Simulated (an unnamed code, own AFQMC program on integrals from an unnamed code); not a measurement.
# SiH₃+ (triplet): AFQMC on the coupled-cluster ladder, cc-pVDZ, part 2 of 2

unnamed code, Gaussian basis, and an in-house AFQMC program on its integrals; all values are calculated; cc-pVDZ, frozen cores. The steps go on from the part before.

### Step 15. Phaseless AFQMC, CISD trial on UHF

It reads the integrals that the CCSD(T) run on this determinant wrote.

Command:

```
> afqmc ham --method phaseless --trial cisd --walkers 70 --populations 1 --least-time 40 --time-step 0.005 --steps-per-block 50 --equilibration-blocks 28 --max-blocks 300 --target-error 0.00029 --factor-cut 1e-05 --start spin_pure --seed 9560 --release-times 0.24,0.51,0.99,1.62,2.4 --release-step 0.03 --release-every 4 --taylor-order 6
```

Output:

```text
orbitals 28  electrons 4 2  factors 203 of 315
reference energy -290.24590448 Eh
CCSD correlation -0.09990626 Eh in 12 cycles, weight of the determinant in the CISD state 0.9344
energy of the start -290.345767 Eh
 block  time / (1/Eh)  mean weight  energy / Eh
     1     0.250  1.0009  -290.345408
     2     0.500  0.9996  -290.346067
     3     0.750  0.9993  -290.346478
     4     1.000  1.0011  -290.347167
     5     1.250  0.9974  -290.347532
     6     1.500  0.9995  -290.348523
     7     1.750  1.0001  -290.348708
     8     2.000  1.0004  -290.348401
     9     2.250  1.0011  -290.348550
    10     2.500  1.0005  -290.348153
    13     3.250  0.9985  -290.348821
    17     4.250  0.9986  -290.349783
    21     5.250  1.0008  -290.348007
    25     6.250  1.0009  -290.348194
    29     7.250  0.9994  -290.348348
    33     8.250  1.0008  -290.348413
    37     9.250  0.9996  -290.347879
    41    10.250  0.9996  -290.349097
    45    11.250  1.0006  -290.348697
    49    12.250  1.0012  -290.348158
    53    13.250  1.0021  -290.349176
    57    14.250  1.0007  -290.347619
    61    15.250  0.9997  -290.346643
    65    16.250  0.9993  -290.347449
    69    17.250  0.9995  -290.348106
    73    18.250  0.9988  -290.348759
    77    19.250  0.9983  -290.348061
    81    20.250  1.0002  -290.349810
    85    21.250  0.9998  -290.348366
    89    22.250  0.9998  -290.348561
    93    23.250  1.0011  -290.348522
    97    24.250  0.9996  -290.348518
   101    25.250  0.9980  -290.348141
   105    26.250  0.9998  -290.348891
   109    27.250  0.9998  -290.347807
   113    28.250  0.9999  -290.348062
   117    29.250  0.9990  -290.347447
   121    30.250  1.0008  -290.348247
   125    31.250  1.0033  -290.347656
   129    32.250  1.0015  -290.348322
   133    33.250  0.9992  -290.346681
   137    34.250  0.9986  -290.347866
   141    35.250  1.0011  -290.348413
   145    36.250  0.9995  -290.347653
   149    37.250  0.9995  -290.347815
   153    38.250  1.0009  -290.347747
   157    39.250  0.9998  -290.348609
   161    40.250  1.0010  -290.348671
   165    41.250  0.9999  -290.349148
   169    42.250  1.0008  -290.350056
   173    43.250  1.0001  -290.347682
   177    44.250  1.0010  -290.347508
   181    45.250  1.0001  -290.348097
   185    46.250  0.9994  -290.348322
blocks merged  error / Eh  count
     1  0.000056  160
     2  0.000069  80
     4  0.000077  40
     8  0.000086  20
    16  0.000080  10
released: time / (1/Eh)  energy / Eh  error  mean overlap
  0.24  -290.348310  0.000122  1.0010
  0.51  -290.348413  0.000110  1.0044
  0.99  -290.348572  0.000123  1.0072
  1.62  -290.348513  0.000096  1.0127
  2.40  -290.348390  0.000128  1.0247
energy -290.348201 +/- 0.000086 Eh
```

Energy -7900.7770 ± 0.0023 eV. Caveats: constraint bias not in the error.

### Step 16. Phaseless AFQMC, single-determinant trial on UHF

It reads the integrals that the CCSD(T) run on this determinant wrote.

Command:

```
> afqmc ham --method phaseless --trial hf --walkers 140 --populations 1 --least-time 40 --time-step 0.005 --steps-per-block 20 --equilibration-blocks 112 --max-blocks 600 --target-error 0.00087 --factor-cut 1e-05 --start spin_pure --seed 7345 --taylor-order 6
```

Output:

```text
orbitals 28  electrons 4 2  factors 203 of 315
reference energy -290.24590448 Eh
CCSD correlation -0.09990626 Eh in 12 cycles, weight of the determinant in the CISD state 0.9344
energy of the start -290.245986 Eh
 block  time / (1/Eh)  mean weight  energy / Eh
     1     0.100  1.0010  -290.262407
     2     0.200  1.0003  -290.277265
     3     0.300  1.0007  -290.289013
     4     0.400  1.0013  -290.293215
     5     0.500  1.0011  -290.301433
     6     0.600  1.0005  -290.307880
     7     0.700  1.0000  -290.312688
     8     0.800  1.0004  -290.315494
     9     0.900  0.9999  -290.318371
    10     1.000  1.0001  -290.324770
    13     1.300  1.0000  -290.328908
    25     2.500  0.9989  -290.347214
    37     3.700  0.9995  -290.349446
    49     4.900  0.9991  -290.372358
    61     6.100  0.9992  -290.348603
    73     7.300  1.0007  -290.346634
    85     8.500  0.9996  -290.349148
    97     9.700  1.0003  -290.348060
   109    10.900  0.9999  -290.339308
   121    12.100  0.9994  -290.356428
   133    13.300  1.0003  -290.345704
   145    14.500  1.0003  -290.341673
   157    15.700  1.0007  -290.336676
   169    16.900  1.0005  -290.343664
   181    18.100  0.9997  -290.357557
   193    19.300  1.0007  -290.341688
   205    20.500  1.0001  -290.352212
   217    21.700  1.0015  -290.356132
   229    22.900  0.9999  -290.340658
   241    24.100  0.9991  -290.340530
   253    25.300  0.9999  -290.346624
   265    26.500  0.9997  -290.353052
   277    27.700  1.0006  -290.356095
   289    28.900  0.9999  -290.347178
   301    30.100  1.0006  -290.352360
   313    31.300  1.0003  -290.351064
   325    32.500  0.9994  -290.340169
   337    33.700  0.9992  -290.349427
   349    34.900  1.0004  -290.337599
   361    36.100  0.9990  -290.343222
   373    37.300  1.0005  -290.336927
   385    38.500  1.0000  -290.345656
   397    39.700  1.0001  -290.352027
   409    40.900  0.9991  -290.340159
   421    42.100  0.9995  -290.345883
   433    43.300  1.0007  -290.351898
   445    44.500  1.0010  -290.343410
   457    45.700  0.9999  -290.349653
   469    46.900  1.0012  -290.369539
   481    48.100  1.0001  -290.348912
   493    49.300  1.0001  -290.348396
   505    50.500  1.0003  -290.337008
blocks merged  error / Eh  count
     1  0.000305  400
     2  0.000409  200
     4  0.000532  100
     8  0.000677  50
    16  0.000824  25
    32  0.001065  12
energy -290.347897 +/- 0.000824 Eh
```

Energy -7900.7688 ± 0.0224 eV. Caveats: constraint bias not in the error. The error still grows with block length (0.0184 to 0.0290 eV), so the bar may be too small.

### Step 17. Free-projection AFQMC, CISD trial on UHF

It reads the integrals that the CCSD(T) run on this determinant wrote.

Command:

```
> afqmc ham --method free --trial cisd --walkers 70 --time-step 0.03 --max-blocks 80 --target-error 0.00029 --factor-cut 1e-05 --seed 5344 --times 0,0.3,0.6,1.2,1.8,2.4,3.6,4.8,6 --taylor-order 8
```

Output:

```text
orbitals 28  electrons 4 2  factors 203 of 315
reference energy -290.24590448 Eh
CCSD correlation -0.09990626 Eh in 12 cycles, weight of the determinant in the CISD state 0.9344
repeat  energy at the last time / Eh  error
    10  -290.348087  0.000425
    20  -290.348437  0.000268
    30  -290.348551  0.000226
time / (1/Eh)  energy / Eh  error  mean overlap
  0.00  -290.345819  0.000033  1.0697
  0.30  -290.346959  0.000057  1.0792
  0.60  -290.347567  0.000082  1.0821
  1.20  -290.348207  0.000086  1.0761
  1.80  -290.348464  0.000124  1.0679
  2.40  -290.348653  0.000126  1.0508
  3.60  -290.348702  0.000195  1.0371
  4.80  -290.348732  0.000190  1.0069
  6.00  -290.348570  0.000222  1.0210
energy -290.348570 +/- 0.000222 Eh
```

Energy -7900.7871 ± 0.0060 eV. Caveats: remainder of the start not in the error.

### Step 18. Phaseless AFQMC, CISD trial on UHF (settings varied)

It reads the integrals that the CCSD(T) run on this determinant wrote.

Command:

```
> afqmc ham --method phaseless --trial cisd --walkers 10 --populations 1 --least-time 40 --time-step 0.0025 --steps-per-block 10 --equilibration-blocks 400 --max-blocks 2400 --target-error 0.00058 --factor-cut 1e-05 --start determinant --seed 2740 --release-times 0.5,1,2 --release-step 0.02 --release-every 40 --taylor-order 6
```

Output:

```text
orbitals 28  electrons 4 2  factors 203 of 315
reference energy -290.24590448 Eh
CCSD correlation -0.09990626 Eh in 12 cycles, weight of the determinant in the CISD state 0.9344
energy of the start -290.345811 Eh
 block  time / (1/Eh)  mean weight  energy / Eh
     1     0.025  1.0001  -290.345698
     2     0.050  1.0000  -290.345610
     3     0.075  0.9981  -290.345507
     4     0.100  0.9985  -290.345515
     5     0.125  0.9999  -290.345481
     6     0.150  1.0005  -290.345436
     7     0.175  1.0020  -290.345424
     8     0.200  1.0014  -290.345345
     9     0.225  1.0008  -290.345367
    10     0.250  1.0008  -290.345399
    51     1.275  1.0011  -290.347194
   101     2.525  0.9992  -290.349062
   151     3.775  0.9999  -290.349786
   201     5.025  1.0012  -290.348255
   251     6.275  0.9997  -290.347925
   301     7.525  1.0003  -290.346047
   351     8.775  0.9983  -290.347813
   401    10.025  1.0017  -290.347330
   451    11.275  1.0009  -290.347982
   501    12.525  1.0012  -290.346349
   551    13.775  0.9989  -290.347965
   601    15.025  0.9988  -290.347815
   651    16.275  1.0011  -290.348954
   701    17.525  0.9994  -290.346852
   751    18.775  1.0003  -290.346839
   801    20.025  0.9995  -290.347208
   851    21.275  1.0000  -290.352818
   901    22.525  1.0007  -290.346196
   951    23.775  1.0005  -290.347426
  1001    25.025  1.0011  -290.345598
  1051    26.275  1.0002  -290.349493
  1101    27.525  1.0010  -290.349885
  1151    28.775  1.0004  -290.348871
  1201    30.025  0.9984  -290.346366
  1251    31.275  1.0000  -290.349606
  1301    32.525  0.9994  -290.348894
  1351    33.775  1.0006  -290.349686
  1401    35.025  0.9989  -290.345408
  1451    36.275  1.0007  -290.347985
  1501    37.525  0.9999  -290.355592
  1551    38.775  1.0004  -290.357592
  1601    40.025  1.0015  -290.348668
  1651    41.275  0.9992  -290.346603
  1701    42.525  1.0001  -290.353040
  1751    43.775  1.0023  -290.352537
  1801    45.025  0.9987  -290.349891
  1851    46.275  1.0010  -290.345476
  1901    47.525  1.0001  -290.346247
  1951    48.775  1.0019  -290.346870
blocks merged  error / Eh  count
     1  0.000070  1600
     2  0.000098  800
     4  0.000138  400
     8  0.000191  200
    16  0.000257  100
    32  0.000343  50
    64  0.000443  25
   128  0.000400  12
released: time / (1/Eh)  energy / Eh  error  mean overlap
  0.50  -290.348738  0.000337  0.9915
  1.00  -290.349006  0.000405  0.9608
  2.00  -290.349207  0.000412  0.9516
energy -290.348715 +/- 0.000443 Eh
```

Energy -7900.7910 ± 0.0121 eV. The run doesn't count as converged. Caveats: constraint bias not in the error; error not settled.

### Step 19. Phaseless AFQMC, CISD trial on UHF (settings varied)

It reads the integrals that the CCSD(T) run on this determinant wrote.

Command:

```
> afqmc ham --method phaseless --trial cisd --walkers 80 --populations 1 --least-time 40 --time-step 0.0025 --steps-per-block 50 --equilibration-blocks 24 --max-blocks 480 --target-error 0.00058 --factor-cut 1e-05 --start determinant --seed 8418 --taylor-order 8
```

Output:

```text
orbitals 28  electrons 4 2  factors 203 of 315
reference energy -290.24590448 Eh
CCSD correlation -0.09990626 Eh in 12 cycles, weight of the determinant in the CISD state 0.9344
energy of the start -290.345811 Eh
 block  time / (1/Eh)  mean weight  energy / Eh
     1     0.125  0.9999  -290.345472
     2     0.250  1.0002  -290.345429
     3     0.375  1.0003  -290.345510
     4     0.500  0.9998  -290.345755
     5     0.625  1.0002  -290.345895
     6     0.750  0.9999  -290.345951
     7     0.875  1.0001  -290.346079
     8     1.000  0.9995  -290.346306
     9     1.125  1.0003  -290.346532
    10     1.250  1.0002  -290.346209
    17     2.125  1.0000  -290.348679
    25     3.125  1.0001  -290.347809
    33     4.125  0.9998  -290.348182
    41     5.125  0.9996  -290.350202
    49     6.125  1.0001  -290.350270
    57     7.125  0.9999  -290.348133
    65     8.125  1.0009  -290.348758
    73     9.125  1.0006  -290.347776
    81    10.125  0.9998  -290.347943
    89    11.125  1.0003  -290.348090
    97    12.125  0.9996  -290.348212
   105    13.125  1.0001  -290.348195
   113    14.125  0.9994  -290.349749
   121    15.125  1.0001  -290.349553
   129    16.125  1.0004  -290.348030
   137    17.125  0.9997  -290.348350
   145    18.125  0.9988  -290.348645
   153    19.125  0.9994  -290.348497
   161    20.125  0.9996  -290.347767
   169    21.125  0.9993  -290.347961
   177    22.125  0.9997  -290.348102
   185    23.125  1.0004  -290.347636
   193    24.125  1.0005  -290.348501
   201    25.125  1.0001  -290.350440
   209    26.125  0.9998  -290.348138
   217    27.125  1.0000  -290.347733
   225    28.125  0.9998  -290.347743
   233    29.125  1.0002  -290.348240
   241    30.125  1.0002  -290.347865
   249    31.125  1.0002  -290.348864
   257    32.125  1.0005  -290.347476
   265    33.125  0.9990  -290.347602
   273    34.125  0.9997  -290.347690
   281    35.125  0.9994  -290.347988
   289    36.125  1.0006  -290.349415
   297    37.125  1.0004  -290.349284
   305    38.125  1.0000  -290.350626
   313    39.125  1.0003  -290.348410
   321    40.125  1.0003  -290.348509
   329    41.125  1.0006  -290.347787
   337    42.125  1.0000  -290.347948
blocks merged  error / Eh  count
     1  0.000045  320
     2  0.000057  160
     4  0.000071  80
     8  0.000089  40
    16  0.000094  20
    32  0.000100  10
energy -290.348376 +/- 0.000094 Eh
```

Energy -7900.7818 ± 0.0026 eV. Caveats: constraint bias not in the error.

### Step 20. AFQMC on the ladder

The full CI on restricted orbitals is not used as the yardstick for these unrestricted rows.

On the UHF determinant, counted from CCSDT(Q) (a yardstick, not exact):

| level | energy (eV) | from CCSDT(Q) (meV) | statistical error (meV) |
| --- | --- | --- | --- |
| HF | -7897.9934 | +2793.1 |  |
| MP2 | -7900.0672 | +719.4 |  |
| CCSD | -7900.7120 | +74.5 |  |
| CCSD(T) | -7900.7671 | +19.4 |  |
| CCSDT(Q) | -7900.7865 | 0.0 |  |
| Phaseless AFQMC, CISD trial, step 0.005, 70 walkers | -7900.7770 | +9.5 | 2.3 |
| Phaseless AFQMC, single-determinant trial, step 0.005, 140 walkers | -7900.7688 | +17.8 | 22.4 |
| Free-projection AFQMC, CISD trial, step 0.03, 70 walkers | -7900.7871 | -0.5 | 6.0 |
| Phaseless AFQMC, CISD trial, step 0.0025, 80 walkers | -7900.7818 | +4.7 | 2.6 |

The functionals' totals stand on their own zeros and serve differences with other points: PBE -7909.368 eV; r2SCAN -7912.875 eV; PBE0 -7910.187 eV; B3LYP -7914.142 eV; wB97M-V -7912.476 eV; B2PLYP -7909.943 eV.

### Step 21. Outcome

The summary covers parts 1 to 2.

```
                                                      quantity             value
                                  CCSD(T) on UHF from CCSDT(Q)         +19.4 meV
              Phaseless AFQMC, CISD trial on UHF from CCSDT(Q)    +9.5 ± 2.3 meV
Phaseless AFQMC, single-determinant trial on UHF from CCSDT(Q)  +17.8 ± 22.4 meV
        Free-projection AFQMC, CISD trial on UHF from CCSDT(Q)    -0.5 ± 6.0 meV
```

In words: On UHF the phaseless walk with the CISD trial lies +9.5 meV from CCSDT(Q), 4 times its error bar. Free projection has no constraint; at the last time it gives -0.5 ± 6.0 meV, and from a start that isn't spin pure other spins can mix in. Error bars are statistical and leave out the constraint, the time step and what remains of the start.
